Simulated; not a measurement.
Input file:

```yaml
crystal:
  periodic: [false, false, false]
  atoms:
    - {symbol: S, position_ang: [0.083452, -0.399817, 1.588178]}
    - {symbol: P, position_ang: [-0.081422, 0.852704, 0.006667]}
    - {symbol: S, position_ang: [-0.004801, -0.423867, -1.594618]}
basis:
  gaussian: {orbitals: cc-pVDZ}
magnetization: {spin_polarized: true, initial_magnetization: 3}
correlation: {method: bccd, electrons: valence}
accuracy: high
scf: {omitted_lower_state_checks: [cluster_reference]}
```

```sh
$ dft run in.yaml --threads 1 --pin off --events-out ev --progress --plain --max-ram 2393MiB
```

Q: Roughly how long does this take on 1 thread of Arm Neoverse V1, shared host, and how much host memory?

A: 9.5 s wall and 0.22 GiB.

```
these checks for a lower state are left out or cut short: cluster_reference
1134 factors; integrals over basis functions are off by at most 3.3e-9 eV
mean field evaluation 1: about -30904.2089 eV, gradient 1.0e1 eV
mean field evaluation 2: about -30904.2234 eV, gradient 1.0e1 eV
mean field evaluation 4: about -30905.5756 eV, gradient 2.6e0 eV
mean field evaluation 8: about -30905.9329 eV, gradient 1.4e-1 eV
mean field evaluation 16: about -30905.9339 eV, gradient 2.5e-8 eV
mean field evaluation 32: about -30904.6307 eV, gradient 7.1e-1 eV
mean field evaluation 64: about -30905.9338 eV, gradient 9.0e-2 eV
mean field -30905.93393823 eV, -1135.7721234356 hartree, gradient 5.9e-8 eV, S^2 3.785943; 8 other end points of the search recorded, 0 dependent functions left out
15 core orbitals not correlated: weight in the atoms' cores, before any rotation towards them, 1.000 or more for the frozen orbitals, at most 0.000 for the correlated occupied ones
reference -30905.93393823 eV, -1135.7721234356 hartree; 10, 7 occupied and 29, 32 virtual orbitals, 1134 factors
second order -8.40673910 eV of doubles, -0.00000000 eV of singles
cycle   1  -9.21003912 eV  change   -8.0e-1 eV  update   1.0e-1
cycle   2  -9.56110348 eV  change   -3.5e-1 eV  update   4.1e-2
cycle   3  -9.63628880 eV  change   -7.5e-2 eV  update   3.1e-2
...
cycle  20  -9.60679232 eV  change   -4.8e-8 eV  update   2.2e-7
cycle  21  -9.60679229 eV  change    2.6e-8 eV  update   1.1e-7
cycle  22  -9.60679234 eV  change   -5.4e-8 eV  update   6.0e-8
cycle  23  -9.60679237 eV  change   -3.0e-8 eV  update   3.7e-8
cycle  24  -9.60679233 eV  change    4.2e-8 eV  update   9.2e-8
cycle  25  -9.60679233 eV  change    3.7e-9 eV  update   3.4e-8
cycle  26  -9.60679233 eV  change  -5.8e-10 eV  update   1.4e-8
cycle  27  -9.60679233 eV  change   -6.3e-9 eV  update   7.9e-9
cycle  28  -9.60679234 eV  change   -2.4e-9 eV  update   3.5e-9
cycle  29  -9.60679234 eV  change  -4.7e-10 eV  update   1.5e-9
Total energy: -30915.54073057 eV, -1136.1251665423 hartree
Checks for a lower state left out: cluster_reference
```
